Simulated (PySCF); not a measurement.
# Ways to converge the SCF of SO2²⁺, part 3 of 4

PySCF 2.14.0; each run moves one setting of the base script, with the edits that it forces. Earlier steps stand in the parts before.

## (5) DIIS space 20

Run 3 changes DIIS space: default → 20.

The input, input.py:

```python
from pyscf import gto, scf

mol = gto.M(
    atom='S 0 0 0; O 0 0 1.3951; O 0 0 -1.3951',
    basis='6-31+g*',
    charge=2,
    spin=0,
    symmetry=True,
    verbose=4,
)
mf = scf.UHF(mol)
mf.diis_space = 20
mf.kernel()
mf.analyze()
print('orbital energies (hartree):', [e[max(0, n-3):n+3].round(4) for e, n in zip(mf.mo_energy, mol.nelec)])
```

Run with:

```console
$ OMP_NUM_THREADS=1 python input.py
```

Output:

```text
[lines on the frontier levels of each cycle are left out]
[... 43 set-up lines left out, the same as in an earlier log ...]
diis_space = 20
[... 10 set-up lines left out, the same as in an earlier log ...]
init E= -548.589490940002
cycle= 1 E= -545.644176454067  delta_E= 2.95  |g|= 0.741  |ddm|= 1.81
cycle= 2 E= -545.882923512387  delta_E= -0.239  |g|= 0.374  |ddm|= 1.17
cycle= 3 E= -545.93369614996  delta_E= -0.0508  |g|= 0.169  |ddm|= 0.453
cycle= 4 E= -545.943658176577  delta_E= -0.00996  |g|= 0.0146  |ddm|= 0.113
cycle= 5 E= -545.943808598518  delta_E= -0.00015  |g|= 0.00341  |ddm|= 0.0263
cycle= 6 E= -545.943817284194  delta_E= -8.69e-06  |g|= 0.000852  |ddm|= 0.00651
cycle= 7 E= -545.943818964465  delta_E= -1.68e-06  |g|= 0.000589  |ddm|= 0.00229
cycle= 8 E= -545.943820602688  delta_E= -1.64e-06  |g|= 0.000372  |ddm|= 0.00315
cycle= 9 E= -545.943821485365  delta_E= -8.83e-07  |g|= 0.000209  |ddm|= 0.00254
cycle= 10 E= -545.943821812632  delta_E= -3.27e-07  |g|= 6.02e-05  |ddm|= 0.0021
cycle= 11 E= -545.943821827491  delta_E= -1.49e-08  |g|= 1.59e-05  |ddm|= 0.000388
cycle= 12 E= -545.943821828163  delta_E= -6.72e-10  |g|= 2.31e-06  |ddm|= 7.65e-05
Extra cycle  E= -545.943821828169  delta_E= -6.37e-12  |g|= 1.21e-06  |ddm|= 3.49e-06
converged SCF energy = -545.943821828169  <S^2> = 3.653966e-12  2S+1 = 1
**** SCF Summaries ****
Total Energy =                        -545.943821828169462
Nuclear Repulsion Energy =             109.241657762855738
One-electron Energy =                 -948.268899332241290
Two-electron Energy =                  293.083419741216062
Two-electron Coulomb Energy =          333.727211756833469
DFT Exchange-Correlation Energy =      -40.643792015617407
TODO: total wave-function symmetry for Dooh
alpha occupancy for each irrep:    A1g E1gx E1gy  A1u E1uy E1ux E2gx E2gy E2uy E2ux
                                     5    1    1    4    2    2    0    0    0    0
beta  occupancy for each irrep:    A1g E1gx E1gy  A1u E1uy E1ux E2gx E2gy E2uy E2ux
                                     5    1    1    4    2    2    0    0    0    0
**** MO energy ****
alpha MO #1 (A1g #1), energy= -92.9708868581317 occ= 1
alpha MO #2 (A1u #1), energy= -21.41328004125 occ= 1
alpha MO #3 (A1g #2), energy= -21.4132282990959 occ= 1
alpha MO #4 (A1g #3), energy= -9.94870339618701 occ= 1
alpha MO #5 (A1u #2), energy= -7.63223356394121 occ= 1
alpha MO #6 (E1uy #1), energy= -7.63193370872459 occ= 1
alpha MO #7 (E1ux #1), energy= -7.63193370872459 occ= 1
alpha MO #8 (A1g #4), energy= -2.2283703902132 occ= 1
alpha MO #9 (A1u #3), energy= -2.14546589592682 occ= 1
alpha MO #10 (A1g #5), energy= -1.50898902964878 occ= 1
alpha MO #11 (E1uy #2), energy= -1.35655913335322 occ= 1
alpha MO #12 (E1ux #2), energy= -1.35655913335322 occ= 1
alpha MO #13 (A1u #4), energy= -1.34414316888514 occ= 1
alpha MO #14 (E1gx #1), energy= -1.23437170966857 occ= 1
alpha MO #15 (E1gy #1), energy= -1.23437170966857 occ= 1
alpha MO #16 (A1g #6), energy= -0.684007633146066 occ= 0
alpha MO #17 (E1uy #3), energy= -0.608460257387341 occ= 0
alpha MO #18 (E1ux #3), energy= -0.608460257387341 occ= 0
alpha MO #19 (A1g #7), energy= -0.29183491082213 occ= 0
alpha MO #20 (E1uy #4), energy= -0.252633564219477 occ= 0
alpha MO #21 (E1ux #4), energy= -0.252633564219477 occ= 0
alpha MO #22 (A1u #5), energy= -0.23934524169875 occ= 0
alpha MO #23 (A1g #8), energy= -0.142170268978722 occ= 0
alpha MO #24 (E1gx #2), energy= -0.130186055251068 occ= 0
alpha MO #25 (E1gy #2), energy= -0.130186055251068 occ= 0
alpha MO #26 (A1u #6), energy= -0.084712404591575 occ= 0
alpha MO #27 (E1uy #5), energy= -0.0386065258145878 occ= 0
alpha MO #28 (E1ux #5), energy= -0.0386065258145878 occ= 0
alpha MO #29 (A1g #9), energy= -0.0381863733353907 occ= 0
alpha MO #30 (A1u #7), energy= -0.0197352398825861 occ= 0
alpha MO #31 (E1uy #6), energy= 0.0972693365933335 occ= 0
alpha MO #32 (E1ux #6), energy= 0.0972693365933335 occ= 0
alpha MO #33 (A1u #8), energy= 0.154965968064591 occ= 0
alpha MO #34 (E2gx #1), energy= 0.176136230313122 occ= 0
alpha MO #35 (E2gy #1), energy= 0.176136230313122 occ= 0
alpha MO #36 (E1gx #3), energy= 0.253206022919672 occ= 0
alpha MO #37 (E1gy #3), energy= 0.253206022919672 occ= 0
alpha MO #38 (A1g #10), energy= 0.266910832203842 occ= 0
alpha MO #39 (A1u #9), energy= 0.321318367242366 occ= 0
alpha MO #40 (A1g #11), energy= 0.675074263602766 occ= 0
alpha MO #41 (E1gx #4), energy= 0.826053544140519 occ= 0
alpha MO #42 (E1gy #4), energy= 0.826053544140519 occ= 0
alpha MO #43 (E1uy #7), energy= 0.904351373089141 occ= 0
alpha MO #44 (E1ux #7), energy= 0.904351373089141 occ= 0
alpha MO #45 (A1u #10), energy= 1.01905671986824 occ= 0
alpha MO #46 (A1g #12), energy= 1.1417834526858 occ= 0
alpha MO #47 (A1g #13), energy= 1.274873662455 occ= 0
alpha MO #48 (E2uy #1), energy= 1.36738012551475 occ= 0
alpha MO #49 (E2ux #1), energy= 1.36738012551475 occ= 0
alpha MO #50 (E2gx #2), energy= 1.42991047357515 occ= 0
alpha MO #51 (E2gy #2), energy= 1.42991047357515 occ= 0
alpha MO #52 (A1u #11), energy= 1.49989217494727 occ= 0
alpha MO #53 (E1uy #8), energy= 1.50415942305761 occ= 0
alpha MO #54 (E1ux #8), energy= 1.50415942305761 occ= 0
alpha MO #55 (E1gx #5), energy= 1.9319513608826 occ= 0
alpha MO #56 (E1gy #5), energy= 1.9319513608826 occ= 0
alpha MO #57 (A1g #14), energy= 2.54801607162694 occ= 0
alpha MO #58 (A1u #12), energy= 2.74710638291463 occ= 0
beta  MO #1 (A1g #1), energy= -92.9708868078073 occ= 1
beta  MO #2 (A1u #1), energy= -21.4132800128233 occ= 1
beta  MO #3 (A1g #2), energy= -21.4132282707936 occ= 1
beta  MO #4 (A1g #3), energy= -9.94870330952555 occ= 1
beta  MO #5 (A1u #2), energy= -7.63223351395772 occ= 1
beta  MO #6 (E1uy #1), energy= -7.63193365961311 occ= 1
beta  MO #7 (E1ux #1), energy= -7.63193365961311 occ= 1
beta  MO #8 (A1g #4), energy= -2.22837024003186 occ= 1
beta  MO #9 (A1u #3), energy= -2.14546577218253 occ= 1
beta  MO #10 (A1g #5), energy= -1.50898926137623 occ= 1
beta  MO #11 (E1uy #2), energy= -1.35655896361867 occ= 1
beta  MO #12 (E1ux #2), energy= -1.35655896361867 occ= 1
beta  MO #13 (A1u #4), energy= -1.34414408467181 occ= 1
beta  MO #14 (E1gx #1), energy= -1.23437162770159 occ= 1
beta  MO #15 (E1gy #1), energy= -1.23437162770159 occ= 1
beta  MO #16 (A1g #6), energy= -0.684007571817217 occ= 0
beta  MO #17 (E1uy #3), energy= -0.608459973101646 occ= 0
beta  MO #18 (E1ux #3), energy= -0.608459973101646 occ= 0
beta  MO #19 (A1g #7), energy= -0.291834915634116 occ= 0
beta  MO #20 (E1uy #4), energy= -0.252633552364104 occ= 0
beta  MO #21 (E1ux #4), energy= -0.252633552364104 occ= 0
beta  MO #22 (A1u #5), energy= -0.239345241071931 occ= 0
beta  MO #23 (A1g #8), energy= -0.142170269067859 occ= 0
beta  MO #24 (E1gx #2), energy= -0.13018604657148 occ= 0
beta  MO #25 (E1gy #2), energy= -0.13018604657148 occ= 0
beta  MO #26 (A1u #6), energy= -0.0847124174890843 occ= 0
beta  MO #27 (E1uy #5), energy= -0.0386065202778301 occ= 0
beta  MO #28 (E1ux #5), energy= -0.0386065202778301 occ= 0
beta  MO #29 (A1g #9), energy= -0.0381864272799244 occ= 0
beta  MO #30 (A1u #7), energy= -0.0197352033001081 occ= 0
beta  MO #31 (E1uy #6), energy= 0.0972693920029073 occ= 0
beta  MO #32 (E1ux #6), energy= 0.0972693920029073 occ= 0
beta  MO #33 (A1u #8), energy= 0.154965957429636 occ= 0
beta  MO #34 (E2gx #1), energy= 0.176136429397472 occ= 0
beta  MO #35 (E2gy #1), energy= 0.176136429397472 occ= 0
beta  MO #36 (E1gx #3), energy= 0.253206065646404 occ= 0
beta  MO #37 (E1gy #3), energy= 0.253206065646404 occ= 0
beta  MO #38 (A1g #10), energy= 0.266910895776067 occ= 0
beta  MO #39 (A1u #9), energy= 0.321318361566977 occ= 0
beta  MO #40 (A1g #11), energy= 0.675074199721211 occ= 0
beta  MO #41 (E1gx #4), energy= 0.826053584496556 occ= 0
beta  MO #42 (E1gy #4), energy= 0.826053584496556 occ= 0
beta  MO #43 (E1uy #7), energy= 0.904351421525455 occ= 0
beta  MO #44 (E1ux #7), energy= 0.904351421525455 occ= 0
beta  MO #45 (A1u #10), energy= 1.01905650751535 occ= 0
beta  MO #46 (A1g #12), energy= 1.14178320518774 occ= 0
beta  MO #47 (A1g #13), energy= 1.27487377893196 occ= 0
beta  MO #48 (E2uy #1), energy= 1.36738011622437 occ= 0
beta  MO #49 (E2ux #1), energy= 1.36738011622437 occ= 0
beta  MO #50 (E2gx #2), energy= 1.42991047558522 occ= 0
beta  MO #51 (E2gy #2), energy= 1.42991047558522 occ= 0
beta  MO #52 (A1u #11), energy= 1.499892124881 occ= 0
beta  MO #53 (E1uy #8), energy= 1.50415931066245 occ= 0
beta  MO #54 (E1ux #8), energy= 1.50415931066245 occ= 0
beta  MO #55 (E1gx #5), energy= 1.93195128878331 occ= 0
beta  MO #56 (E1gy #5), energy= 1.93195128878331 occ= 0
beta  MO #57 (A1g #14), energy= 2.54801597362319 occ= 0
beta  MO #58 (A1u #12), energy= 2.74710634793414 occ= 0
 ** Mulliken pop alpha/beta on meta-lowdin orthogonal AOs **
 ** Mulliken pop       alpha | beta **
pop of  0 S 1s        1.00000 | 1.00000
pop of  0 S 2s        0.99999 | 0.99999
pop of  0 S 3s        0.52493 | 0.52492
pop of  0 S 4s        0.01117 | 0.01117
pop of  0 S 5s        0.00045 | 0.00045
pop of  0 S 2px       0.99999 | 0.99999
pop of  0 S 2py       0.99999 | 0.99999
pop of  0 S 2pz       0.99999 | 0.99999
pop of  0 S 3px       0.38414 | 0.38414
pop of  0 S 3py       0.38414 | 0.38414
pop of  0 S 3pz       0.39509 | 0.39509
pop of  0 S 4px       0.01463 | 0.01463
pop of  0 S 4py       0.01463 | 0.01463
pop of  0 S 4pz       0.01938 | 0.01938
pop of  0 S 5px       0.00060 | 0.00060
pop of  0 S 5py       0.00060 | 0.00060
pop of  0 S 5pz       0.00582 | 0.00582
pop of  0 S 3dxy      0.00000 | 0.00000
pop of  0 S 3dyz      0.03161 | 0.03161
pop of  0 S 3dz^2     0.00642 | 0.00642
pop of  0 S 3dxz      0.03161 | 0.03161
pop of  0 S 3dx2-y2    0.00000 | 0.00000
pop of  1 O 1s        1.00000 | 1.00000
pop of  1 O 2s        0.90100 | 0.90100
pop of  1 O 3s        0.00266 | 0.00266
pop of  1 O 4s        0.00078 | 0.00078
pop of  1 O 2px       0.76756 | 0.76756
pop of  1 O 2py       0.76756 | 0.76756
pop of  1 O 2pz       0.60181 | 0.60181
pop of  1 O 3px       0.00558 | 0.00558
pop of  1 O 3py       0.00558 | 0.00558
pop of  1 O 3pz       0.00402 | 0.00402
pop of  1 O 4px       0.00353 | 0.00353
pop of  1 O 4py       0.00353 | 0.00353
pop of  1 O 4pz       0.00091 | 0.00091
pop of  1 O 3dxy      0.00000 | 0.00000
pop of  1 O 3dyz      0.00785 | 0.00785
pop of  1 O 3dz^2     0.00722 | 0.00722
pop of  1 O 3dxz      0.00785 | 0.00785
pop of  1 O 3dx2-y2    0.00000 | 0.00000
pop of  2 O 1s        1.00000 | 1.00000
pop of  2 O 2s        0.90100 | 0.90100
pop of  2 O 3s        0.00266 | 0.00266
pop of  2 O 4s        0.00078 | 0.00078
pop of  2 O 2px       0.76756 | 0.76756
pop of  2 O 2py       0.76756 | 0.76756
pop of  2 O 2pz       0.60181 | 0.60181
pop of  2 O 3px       0.00558 | 0.00558
pop of  2 O 3py       0.00558 | 0.00558
pop of  2 O 3pz       0.00402 | 0.00402
pop of  2 O 4px       0.00353 | 0.00353
pop of  2 O 4py       0.00353 | 0.00353
pop of  2 O 4pz       0.00091 | 0.00091
pop of  2 O 3dxy      0.00000 | 0.00000
pop of  2 O 3dyz      0.00785 | 0.00785
pop of  2 O 3dz^2     0.00722 | 0.00722
pop of  2 O 3dxz      0.00785 | 0.00785
pop of  2 O 3dx2-y2    0.00000 | 0.00000
In total            15.00000 | 15.00000
 ** Mulliken atomic charges   ( Nelec_alpha | Nelec_beta ) **
charge of  0S =      2.34966  (     6.82517      6.82517 )
charge of  1O =     -0.17483  (     4.08741      4.08742 )
charge of  2O =     -0.17483  (     4.08741      4.08742 )

WARN: System has nonzero charge 2; the dipole moment is origin-dependent.
Location of origin: [0. 0. 0.]

Dipole moment(X, Y, Z, Debye):  0.00000,  0.00000,  0.00000
orbital energies (hartree): [array([-1.3441, -1.2344, -1.2344, -0.684 , -0.6085, -0.6085]), array([-1.3441, -1.2344, -1.2344, -0.684 , -0.6085, -0.6085])]
```

Run time: 1.8 s. Hardware: 1 thread of Arm Neoverse N1, shared host.

This run: E(SCF) = -545.943822 Eh (no change), 12 cycles.

(Continued in part 4 of 4.)
